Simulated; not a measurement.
Structure relaxation of BaIn

These are results of DFT PBE, scalar-relativistic, plane waves, PAW, not measurements. Cutoff 420 eV, Γ-centred k mesh, Gaussian smearing, no spin polarisation in the final step.

BaIn was placed on the rock salt structure type (Fm-3m, No. 225), with Ba in place of Na, In in place of Cl, at a guessed volume.

```xyz
2
Lattice="0.0000 3.3426 3.3426 3.3426 0.0000 3.3426 3.3426 3.3426 0.0000" Properties=species:S:1:pos:R:3 pbc="T T T"
Ba    0.0000    0.0000    0.0000
In    3.3426    3.3426    3.3426
```

Steps on the 4×4×4 mesh (2 atoms). 5 of 5 steps are shown, and the free energy counts from the last. Trial steps that were taken back and renewals of the plane-wave basis can be among the rows.

| step | ΔF (meV/atom) | V (Å³/atom) | P (GPa) |
| --- | --- | --- | --- |
| 1 | 196.0 | 37.35 | 7.07 |
| 2 | 34.9 | 43.08 | 2.40 |
| 3 | 2.9 | 46.75 | 0.53 |
| 4 | 0.9 | 47.91 | 0.06 |
| 5 | 0.0 | 47.91 | 0.09 |

A final relaxation ran on a 14×14×14 mesh. The relaxed crystal, Fm-3m (No. 225):

```cif
data_structure
_symmetry_space_group_name_H-M 'Fm-3m'
_symmetry_Int_Tables_number 225
_cell_length_a 7.2638
_cell_length_b 7.2638
_cell_length_c 7.2638
_cell_angle_alpha 90.000
_cell_angle_beta 90.000
_cell_angle_gamma 90.000
_cell_volume 383.27
loop_
_atom_site_label
_atom_site_type_symbol
_atom_site_symmetry_multiplicity
_atom_site_Wyckoff_symbol
_atom_site_fract_x
_atom_site_fract_y
_atom_site_fract_z
_atom_site_occupancy
Ba1 Ba 4 a 0.00000 0.00000 0.00000 1
In1 In 4 b 0.50000 0.00000 0.00000 1
```

```yaml
Volume_per_atom: 47.91 Å³
Density: 4.37 g/cm³
Energy_over_the_elements: -0.06 eV/atom
Gap_on_the_14×14×14_mesh: 0 eV (a metal)
```

The zero of energy is the elements' standard structures at the same level; no fitted shifts are applied.

The final run used a 14×14×14 mesh on its 2-atom cell and 0.10 eV smearing. The k mesh leaves about 4 meV/atom of noise in metals.

A structure relaxed within its symmetry needn't be a true minimum.

Cost: 3 runs of about 0.5 core-minutes in all, on Arm Neoverse V1 (shared hosts).